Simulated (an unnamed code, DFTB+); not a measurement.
Redistribution: CH3NO + HOCN → CH2O2 + CH2N2

Species: CH3NO (formamide) `NC=O`, singlet; HOCN `N#CO`, singlet; CH2O2 (formic acid) `O=CO`, singlet; CH2N2 (cyanamide) `N#CN`, singlet. The partners trade NH2 for OH; both sit on C, so the bond types are kept.

Shapes, held fixed at every level: PBE0-D4/def2-TZVP. Flexible molecules stand in one conformer, not always the lowest. Programs: unnamed code, DFTB+ 25.1. The zero-point and thermal change to 298 K, harmonic and unscaled (PBE0-D4/def2-TZVP), is +1.5 kJ/mol.

**Question.** Estimate ΔH(298 K) of this reaction.

**Answer.** The highest level, CCSD(T)/CBS estimate, gives ΔH(298 K) = -38.6 kJ/mol; the levels span -43.2 to +8.8. They disagree on the sign: 1 of 8 are positive. The column of differences is taken from that level and isn't an error. No measured value is set beside it here. The CBS estimate extrapolates MP2 from def2-TZVPP and def2-QZVPP and adds CCSD(T) − MP2 in the triple-zeta set, cores frozen. Core time is wall time times threads, on shared x86 and Arm servers, and rough.

| level | kind | ΔH(298 K) (kJ/mol) | less CCSD(T)/CBS estimate | core time (sum over the molecules) |
| --- | --- | --- | --- | --- |
| DFTB1 | semi-empirical | +8.8 | +47.4 | – |
| HF/def2-SVP | Hartree–Fock | -43.2 | -4.6 | – |
| r2SCAN-D4/def2-TZVPP | meta-GGA | -35.0 | +3.6 | 24 s |
| PBE0-D4/def2-TZVPP | global hybrid | -35.0 | +3.6 | 11 s |
| CCSD(T)/def2-SVP | coupled cluster or CI | -41.4 | -2.8 | 6.5 s |
| CCSD(T)/def2-TZVPP | coupled cluster or CI | -40.0 | -1.4 | 37 s |
| CCSD/def2-TZVPP | coupled cluster or CI | -40.4 | -1.8 | – |
| CCSD(T)/CBS estimate | coupled cluster or CI | -38.6 | 0.0 | 5.1 min |

Time and hardware: 24 of the runs behind this (inputs of 4 to 6 atoms), on 1 to 4 threads of various AMD EPYC, Arm Neoverse and Intel Xeon processors. Of these: DFTB+ (4 runs), each on one thread; PBE0-D4/def2-TZVP vibrational analysis in the unnamed code (4 runs), 7 to 51 s each on 2 to 4 threads. Each time covers all that its run computed. The hosts were shared, and the unnamed code was a development build.
